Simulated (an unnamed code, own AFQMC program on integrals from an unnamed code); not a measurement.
Two steps: the unnamed code writes the Fock matrix and Cholesky factors of the valence space, and afqmc projects on them the lowest state that overlaps trial and start.

```yaml
crystal:
  periodic: [false, false, false]
  atoms:
    - {symbol: C, position_ang: [0.610793, -1.155072, -1.552472]}
    - {symbol: C, position_ang: [1.195353, -0.453519, -0.348636]}
    - {symbol: C, position_ang: [2.161293, -1.254536, 0.493059]}
    - {symbol: O, position_ang: [0.906930, 0.685991, -0.074581]}
    - {symbol: H, position_ang: [0.057150, -2.055321, -1.240782]}
    - {symbol: H, position_ang: [-0.062854, -0.473929, -2.087098]}
    - {symbol: H, position_ang: [1.411963, -1.493126, -2.229096]}
    - {symbol: H, position_ang: [1.685039, -2.179860, 0.854622]}
    - {symbol: H, position_ang: [2.497112, -0.651812, 1.346017]}
    - {symbol: H, position_ang: [3.031822, -1.559718, -0.109734]}
basis:
  gaussian: {orbitals: def2-SVP}
magnetization: {spin_polarized: false}
correlation: {method: ccsd_t, electrons: outside_noble_gas, hamiltonian_folder: ham}
```

```sh
$ dft run in.yaml --threads 1 --pin off --events-out ev --progress --plain --max-ram 24576MiB --backend cuda --devices 0, --max-vram 18GiB
```

Options of the walk:

```
--method phaseless --trial cisd --walkers 4000 --populations 20 --least-time 60 --time-step 0.005 --steps-per-block 50 --equilibration-blocks 28 --max-blocks 4000 --target-error 0.00018 --factor-cut 1e-05 --seed 5814 --release-times 0.2,0.4,0.6 --release-step 0.02 --release-every 5 --taylor-order 6
```

Times are imaginary, in 1/Eh. The walk had a cap of 285 s. With eight or more populations the least sampling time is a fifth of least-time, and the error comes from their spread.

Log:

```
orbitals 82  electrons 12 12  factors 697 of 880
reference energy -191.81822624 Eh
CCSD correlation -0.63896444 Eh in 11 cycles, weight of the determinant in the CISD state 0.8104
energy of the start -192.457195 Eh
 block  time / (1/Eh)  mean weight  energy / Eh
     1     0.250  1.0001  -192.437197
     2     0.500  1.0002  -192.449700
     3     0.750  1.0002  -192.460868
     4     1.000  0.9999  -192.466764
     5     1.250  1.0006  -192.472075
     7     1.750  0.9999  -192.475041
     9     2.250  1.0006  -192.476148
    11     2.750  1.0001  -192.478573
    21     5.250  1.0003  -192.477284
    31     7.750  1.0000  -192.477907
    41    10.250  0.9999  -192.480347
    51    12.750  1.0003  -192.482015
    61    15.250  1.0003  -192.477368
    66    16.500  1.0001  -192.482485
    71    17.750  0.9998  -192.479541
    81    20.250  1.0001  -192.477913
    91    22.750  1.0010  -192.477272
   101    25.250  1.0002  -192.478679
   111    27.750  1.0000  -192.479526
   121    30.250  0.9997  -192.479653
   131    32.750  1.0005  -192.477124
   141    35.250  0.9991  -192.477015
   151    37.750  0.9997  -192.478977
   156    39.000  0.9998  -192.476930
   161    40.250  1.0003  -192.478137
   171    42.750  1.0006  -192.479299
   181    45.250  0.9999  -192.479594
   191    47.750  0.9997  -192.482450
   201    50.250  1.0004  -192.480067
   211    52.750  0.9997  -192.477377
   216    54.000  0.9996  -192.478548
error from the spread of 20 populations
released: time / (1/Eh)  energy / Eh  error  mean overlap
  0.20  -192.478794  0.000223  0.9993
  0.40  -192.479306  0.000189  0.9932
  0.60  -192.479320  0.000214  0.9929
energy -192.478804 +/- 0.000179 Eh
(rows thinned)
```

The run passed its tests (sampling time, drift between the halves within three errors, error under three times the target), which doesn't prove that it has relaxed.

Against this walk (error 4.9 meV) on the same determinant: CCSD(T) 53.1 meV higher. The error is statistical and leaves out the bias of the constraint. None of these is a sure reference here. Released to 0.60 1/Eh the energy moves by -14 ± 8 meV (both errors), within twice the noise.

Cautions: constraint bias not in the error.

The walk took 3.9 min on 1 × NVIDIA H100 80GB HBM3 with 2 threads of AMD EPYC 7R13 Processor (Zen 3) (shared host) (the card was shared). The log's last line is the phaseless energy.
